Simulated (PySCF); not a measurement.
Structure from NMR data

The spectra below were simulated for a compound C3H3F3.

$^{1}$H NMR (400 MHz, computed): δ 7.04 (td, J = 60.8, 8.7 Hz, 1H), 6.99 (dd, J = 87.0, 6.0 Hz, 1H), 5.45 (m, 1H).

$^{13}$C{$^{1}$H} NMR (computed): δ 163.2 (CH, dt, J = 342.6, 9.6 Hz), 115.2 (CH, td, J = 28.2, 2.1 Hz), 115.2 (CH, td, J = 291.9, 15.3 Hz).

PySCF 2.14.0 with density-fitted response routines calculation with GIAO PBE0/pcSseg-1 shieldings, B3LYP/pcJ-1 coupling constants and geometry: GFN2-xTB; one computed conformer, relativity neglected, fast rotation and ring inversion assumed for equivalent nuclei, gas phase.

Shifts are taken against calculated references (same method and geometry level): $^{1}$H (σ = 31.72 ppm), $^{13}$C (σ = 186.93 ppm) against TMS.

Question: Which of these isomers gave the spectra?
A. F/C=C\C(F)F
B. C=C(F)C(F)F
C. C=CC(F)(F)F
D. FCC=C(F)F
E. F/C=C(\F)CF

Answer: A. 

- Rings plus π bonds: 1 (no ring in the answer).
- 3 carbon signals for 3 carbons: no two carbons are equivalent.
- Carbon types of the structure: 3 × CH, which accounts for all hydrogens.
- δC 163.2, 115.2: alkene CH; as expected for a trigonal carbon in a double bond.
- δC 115.2: allylic sp3 CH bonded to 2 F; 2 electronegative neighbours deshield it.
- δH 7.04: hydrogen on an allylic sp3 CH bonded to 2 F; its carbon carries F, hence the downfield position.
- δH 6.99, 5.45: hydrogen on an alkene CH; a vinylic proton, deshielded by the sp2 carbon and the C=C anisotropy.

The others: FCC=C(F)F would give 2 signals for carbon-bound and other non-exchanging H, not 3; C=C(F)C(F)F has carbons computed at 173.9, 117.6, 103.0, with a different DEPT pattern; C=CC(F)(F)F has carbons computed at 135.8, 131.8, 131.0, with a different DEPT pattern; F/C=C(\F)CF would give 2 signals for carbon-bound and other non-exchanging H, not 3.

Common functionals overestimate the size of one-bond C–F couplings by tens of Hz; these are unscaled. Splittings below 1 Hz are ignored in the labels, and close J values are merged. Unscaled 3J(H,H) at this level run about 10 % above measured values. Shifts are as computed. Against solution values, carbons near 30 ppm lie about +3 ppm off and those near 130 ppm about +5 ppm. Of 1211 compounds with measured shifts, 218 miss one by over three times the rms of a fit or turn the order of signals round; such compounds aren't used in these exercises. Couplings across =CH–CH2 type bonds come from one rotamer and its mirror image, and can be 1–2 Hz further off. Vicinal couplings across rotatable single bonds and in flexible rings belong to the one computed conformer; a conformer average would change them.

Wall time of the runs with 9 atoms in the input: PBE0/pcSseg-1 NMR shielding (5 runs), 7.9 to 45 s each; B3LYP/pcJ-1 indirect spin-spin coupling, 2.2 min. They ran on one thread of various Arm Neoverse and Intel Xeon processors (where recorded). Each time covers all that its run computed. Some hosts were shared with other jobs, which can slow a run.
